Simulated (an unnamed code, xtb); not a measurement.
## Loss of HCl: C2H2ClF → C2HF + HCl

Species: C2H2ClF `C=C(F)Cl`, singlet; C2HF (fluoroacetylene) `C#CF`, singlet; HCl (hydrogen chloride), singlet. 

Shapes, held fixed at every level: PBE0-D4/def2-TZVP. Programs: unnamed code, xtb 6.7.1. The zero-point and thermal change to 298 K, harmonic and unscaled (PBE0-D4/def2-TZVP), is -13.8 kJ/mol.

```
               level                    kind  ΔH(298 K) (kJ/mol)  less CCSD(T)/CBS estimate
            GFN2-xTB          semi-empirical              +164.5                      -16.2
   PBE-D4/def2-TZVPP                     GGA              +202.0                      +21.3
r2SCAN-D4/def2-TZVPP                meta-GGA              +205.2                      +24.5
  wB97M-V/def2-TZVPP  range-separated hybrid              +189.4                       +8.7
      MP2/def2-TZVPP     perturbation theory              +177.4                       -3.3
       CCSD/def2-SVP   coupled cluster or CI              +173.8                       -6.9
     CCSD/def2-TZVPP   coupled cluster or CI              +175.1                       -5.6
CCSD(T)/CBS estimate   coupled cluster or CI              +180.7                        0.0
```

The highest level, CCSD(T)/CBS estimate, gives ΔH(298 K) = +180.7 kJ/mol; the levels span +164.5 to +205.2. The column of differences is taken from that level and isn't an error. No measured value is set beside it here. The CBS estimate extrapolates MP2 from def2-TZVPP and def2-QZVPP and adds CCSD(T) − MP2 in the triple-zeta set, cores frozen.

Run times: PBE0-D4/def2-TZVP vibrational analysis in the unnamed code (3 runs, 2 to 6 atoms), 1.5 to 73 s each on 2 threads. Each time covers all that its run computed. Some hosts were shared with other jobs. The unnamed code was a development build.
